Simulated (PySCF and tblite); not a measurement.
C₃H₇F, numbered as in [CH3:1][CH2:2][CH2:3][F:4].

Level: CAM-B3LYP-D3(BJ)/def2-TZVP (IEF-PCM, chloroform)//PBE0-D3(BJ)/def2-SVP, thermal terms from GFN2-xTB, symmetry numbers and mirror pairs counted. Conformers within 3 kcal/mol (GFN2-xTB free energy) were kept, 8 at most. Couplings: B3LYP/pcJ-1 (gas phase; spin-dipole term only for pairs with B, N, F, Si or P). Couplings are for ¹³C, ¹⁹F, ¹H; a prime marks the second kind of pair between the same two sets of atoms. Programs: PySCF with density fitting and tblite.

Torsions listed: C1–C2–C3–F4. Of a mirror pair one member is shown.

```json
{"conformer": "1", "shape": "-60°", "weight %": "70.8"}
{"conformer": "2", "shape": "180°", "weight %": "29.2"}
```

Question: Give the couplings in each conformer and the averages at 298.15 K (pairs that fast motion interchanges averaged).

Answer: 
| coupling | pairs | 1 | 2 | average (Hz) |
| --- | --- | --- | --- | --- |
| ¹J(C1,C2) | 1 | 37.3 | 36.3 | 37.0 |
| ³J(C1,F4) | 1 | 3.9 | 12.0 | 6.3 |
| ¹J(C1,H1) | 3 | 133.1 | 132.4 | 132.9 |
| ²J(C1,H2) | 2 | -3.2 | -4.0 | -3.4 |
| ³J(C1,H3) | 2 | 6.6 | 1.2 | 5.0 |
| ¹J(C2,C3) | 1 | 39.7 | 39.5 | 39.7 |
| ²J(C2,F4) | 1 | 20.3 | 17.9 | 19.6 |
| ²J(H1,C2) | 3 | -3.6 | -3.4 | -3.5 |
| ¹J(C2,H2) | 2 | 130.1 | 133.2 | 131.0 |
| ²J(C2,H3) | 2 | -0.7 | -1.0 | -0.8 |
| ¹J(C3,F4) | 1 | -234.5 | -236.7 | -235.2 |
| ³J(H1,C3) | 3 | 5.6 | 7.9 | 6.3 |
| ²J(H2,C3) | 2 | -1.9 | -6.7 | -3.3 |
| ¹J(C3,H3) | 2 | 152.2 | 151.2 | 151.9 |
| ⁴J(H1,F4) | 3 | 0.7 | 0.3 | 0.6 |
| ³J(H2,F4) | 2 | 27.5 | 8.0 | 21.8 |
| ²J(H3,F4) | 2 | 54.6 | 54.0 | 54.4 |
| ²J(H1,H1) | 3 | -14.1 | -14.3 | -14.1 |
| ³J(H1,H2) | 6 | 8.3 | 8.6 | 8.3 |
| ²J(H2,H2) | 1 | -15.9 | -13.9 | -15.3 |
| ³J(H2,H3) | 2 | 3.3 | 13.9 | 6.4 |
| ³J(H2,H3′) | 2 | 8.0 | 5.6 | 7.3 |
| ²J(H3,H3) | 1 | -10.3 | -10.1 | -10.2 |

Only couplings over up to 4 bonds are listed; longer-range ones, if any, are left out.

Computed couplings to fluorine can be off by tens of per cent at such levels.

Cost: the run behind this (11 atoms in its input) took 73 s of wall time on one thread of Arm Neoverse V1. The host was shared, so the time is rough.
